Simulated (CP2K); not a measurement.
# C3H7Cl (1-chloropropane): PM3

Aim: the vertical singlet–triplet gap of C3H7Cl (1-chloropropane) at PM3, from 2 runs. 

Program for the calculation: CP2K 2026.2.

2 further runs of the same task are left out: 2 set aside as unsound or not needed.

**1. The system as given**

C3H7Cl has 11 atoms, charge 0, and is taken as a singlet. SMILES: `CCCCl`. The coordinates come from a PBE0-D4/def2-TZVP relaxation. This is one conformer, not always the lowest.

Bond lengths: C1–C2 1.517 Å, C2–C3 1.511 Å, C3–Cl4 1.790 Å, C1–H5 1.091 Å, C1–H6 1.092 Å, C1–H7 1.094 Å, C2–H8 1.094 Å, C2–H9 1.097 Å, C3–H10 1.089 Å, C3–H11 1.091 Å. Some angles: C1–C2–C3 114.0°, C2–C3–Cl4 112.2°, C1–C2–H8 110.4°, C1–C2–H9 109.9°, C3–C2–H8 109.0°, C3–C2–H9 106.7°, C2–C1–H5 111.0°, C2–C1–H6 111.0°, C2–C1–H7 111.1°, C2–C3–H10 111.6°.

**2. A single-point energy at PM3**

Input file molecule.inp:

```
&global
    project_name molecule
    run_type ENERGY
    print_level MEDIUM
&end
&force_eval
    method Quickstep
    &dft
        ! Quickstep
        &qs
            method PM3
            eps_default 1.0E-10
            &se
                &coulomb
                    cutoff [angstrom] 50
                    rc_range [angstrom] 0
                &end
                &exchange
                    cutoff [angstrom] 50
                    rc_range [angstrom] 0
                &end
            &end
        &end
        ! no periodic images
        &poisson
            periodic NONE
            poisson_solver ANALYTIC
        &end
        ! SCF settings
        &scf
            scf_guess ATOMIC
            eps_scf 1.0E-07
            max_scf 150
            &diagonalization
                algorithm STANDARD
            &end
            &mixing
                method DIRECT_P_MIXING
                alpha 0.4
            &end
        &end
        &print
            &moments
                periodic F
                reference COM
                max_moment 1
            &end
            &mo ON
                energies T
                occupation_numbers T
                ndigits 6
                &each
                    qs_scf 0
                &end
                add_last NUMERIC
            &end
            &hirshfeld OFF
            &end
        &end
    &end
    &subsys
        ! box in angstrom
        &cell
            abc 13.3 13.4 13.5
            periodic NONE
        &end
        &coord
            C     -0.811400     1.004000     0.042600
            C     -0.136300    -0.246800     0.573600
            C      0.973200    -0.768100    -0.310500
            Cl     0.367700    -1.319700    -1.901800
            H     -1.275800     0.816000    -0.927000
            H     -1.588000     1.349300     0.727700
            H     -0.090500     1.816700    -0.083200
            H     -0.872100    -1.041800     0.726600
            H      0.310900    -0.042500     1.554000
            H      1.471500    -1.627200     0.136700
            H      1.716000     0.003200    -0.518100
        &end
        &topology
            &center_coordinates
            &end
        &end
    &end
&end
```

The run is started by

```
$ OMP_NUM_THREADS=1 cp2k.psmp -i molecule.inp -o molecule.out
```

Output:

```text
CP2K| version string:                                       CP2K version 2026.2
[...]
 GLOBAL| Method name                                                        CP2K
[...]
 GLOBAL| Run type                                                         ENERGY
[...]
                             - Atoms:                                         11
[...]
                             - Spherical basis functions:                     23
[...]
 Number of electrons:                                                         26
[...]
     1 P_Mix/Diag. 0.40E+00    0.0     0.75469221       -22.1582309840 -2.22E+01
[...]
    20 DIIS/Diag.  0.73E-07    0.0     0.00000008       -28.6956819543  1.42E-14
  *** SCF run converged in    20 steps ***
  Core-core repulsion energy [eV]:                           1692.31701839055472
  Core Hamiltonian energy [eV]:                             -1150.70826334736194
  Two-electron integral energy [eV]:                        -2644.91594345712429
  Electronic energy [eV]:                                   -2473.16623507592385
  Total energy [eV]:                                         -780.84921668536936
  Atomic reference energy [eV]:                               779.70203950182020
  Heat of formation [kcal/mol]:                               -26.45453640888832
[...]
 SE_DIPOLE| Moment [Debye]         -0.37207735      -0.54144827      -1.42366250
 SE_DIPOLE| Derivative [a.u.]       0.00000000       0.00000000       0.00000000
 ENERGY| Total FORCE_EVAL ( QS ) energy [hartree]            -28.695681954346178
[...]
```

Run time: 0.28 s. Hardware: 1 thread of Arm Neoverse V1, shared host.

**3. The triplet at the same level**

Input file qs.inp:

```
&GLOBAL
   PROJECT_NAME qs
   RUN_TYPE ENERGY
   PRINT_LEVEL MEDIUM
&END

&FORCE_EVAL
   METHOD QS
   &DFT
      MULTIPLICITY 3
      SPIN_POLARIZED T
      &QS
         METHOD PM3
         EPS_DEFAULT 1.0E-10
         &SE
            &COULOMB
               CUTOFF [angstrom] 50
               RC_RANGE [angstrom] 0
            &END
            &EXCHANGE
               CUTOFF [angstrom] 50
               RC_RANGE [angstrom] 0
            &END
         &END
      &END
      &POISSON
         PERIODIC NONE
         POISSON_SOLVER ANALYTIC
      &END
      &SCF
         SCF_GUESS ATOMIC
         EPS_SCF 1.0E-07
         MAX_SCF 150
         &DIAGONALIZATION
            ALGORITHM STANDARD
         &END
         &MIXING
            METHOD DIRECT_P_MIXING
            ALPHA 0.4
         &END
      &END
      &PRINT
         &MOMENTS
            PERIODIC F
            REFERENCE COM
            MAX_MOMENT 1
         &END
         &MO ON
            ENERGIES T
            OCCUPATION_NUMBERS T
            NDIGITS 6
            &EACH
               QS_SCF 0
            &END
            ADD_LAST NUMERIC
         &END
         &HIRSHFELD OFF
         &END
      &END
   &END
   &SUBSYS
      &CELL
         ABC 13.3 13.4 13.5
         PERIODIC NONE
      &END
      &COORD
         C     -0.811400     1.004000     0.042600
         C     -0.136300    -0.246800     0.573600
         C      0.973200    -0.768100    -0.310500
         Cl     0.367700    -1.319700    -1.901800
         H     -1.275800     0.816000    -0.927000
         H     -1.588000     1.349300     0.727700
         H     -0.090500     1.816700    -0.083200
         H     -0.872100    -1.041800     0.726600
         H      0.310900    -0.042500     1.554000
         H      1.471500    -1.627200     0.136700
         H      1.716000     0.003200    -0.518100
      &END
      &TOPOLOGY
         &CENTER_COORDINATES
         &END
      &END
   &END
&END
```

The run is started by

```
$ OMP_NUM_THREADS=1 cp2k.psmp -i qs.inp > qs.out 2>&1
```

Output:

```text
CP2K| version string:                                       CP2K version 2026.2
[...]
 GLOBAL| Method name                                                        CP2K
[...]
 GLOBAL| Run type                                                         ENERGY
[...]
                             - Atoms:                                         11
[...]
                             - Spherical basis functions:                     23
[...]
 Number of electrons:                                                         14
[...]
     1 P_Mix/Diag. 0.40E+00    0.0     0.39106794       -22.1582309840 -2.22E+01
[...]
    45 DIIS/Diag.  0.14E-06    0.0     0.00000005       -28.5571330804  1.21E-13
  *** SCF run converged in    45 steps ***
  Core-core repulsion energy [eV]:                           1692.31701839055472
  Core Hamiltonian energy [eV]:                             -1140.62385170031098
  Two-electron integral energy [eV]:                        -2657.54455356788822
  Electronic energy [eV]:                                   -2469.39612848425531
  Total energy [eV]:                                         -777.07911009370048
  Atomic reference energy [eV]:                               779.70203950182020
  Heat of formation [kcal/mol]:                                60.48619386794718
[...]
 SE_DIPOLE| Moment [Debye]          0.12406608       0.39992678       0.95980126
 SE_DIPOLE| Derivative [a.u.]       0.00000000       0.00000000       0.00000000
 ENERGY| Total FORCE_EVAL ( QS ) energy [hartree]            -28.557133080406402
[...]
```

It took 0.36 s on 1 thread of Arm Neoverse V1, shared host.

**4. What came out**

Level: PM3.

```
                                        quantity           value
                           singlet: total energy    -28.69568 Eh
                          singlet: dipole moment          1.57 D
                            singlet: HOMO energy       -10.38 eV
                      singlet: heat of formation  -26.5 kcal/mol
                           triplet: total energy    -28.55713 Eh
                          triplet: dipole moment          1.05 D
     triplet: HOMO energy (highest over α and β)        -6.79 eV
                      triplet: heat of formation   60.5 kcal/mol
vertical energy of the triplet above the singlet        3.770 eV
```

**Reading.** At this shape the triplet lies 3.77 eV (87 kcal/mol) above the singlet.
